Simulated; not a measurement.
Input:

Input:
```yaml
crystal:
  periodic: [false, false, false]
  atoms:
    - {symbol: C, position_ang: [0.04331652, 0.08857560, -0.05016834]}
    - {symbol: O, position_ang: [0.28420037, 1.16326135, -0.56413326]}
    - {symbol: O, position_ang: [-1.17571396, -0.20940703, 0.47575220]}
    - {symbol: H, position_ang: [-1.73368907, 0.57233750, 0.34585940]}
    - {symbol: C, position_ang: [0.98613656, -0.99360220, 0.07293969]}
    - {symbol: H, position_ang: [0.70810696, -1.92539382, 0.54158403]}
    - {symbol: H, position_ang: [1.98097231, -0.84761866, -0.31702305]}
basis:
  gaussian:
    orbitals: cc-pVQZ
hamiltonian:
  xc: pbe
magnetization: {spin_polarized: true, initial_magnetization: 1}
correlation: {method: rpa, electrons: outside_noble_gas}
```

**Question.** Predict the final energy.

**Answer.** -228.54419 Eh (RPA@PBE/cc-pVQZ). The basis has 310 functions.

It need not be the lowest isomer of its formula.
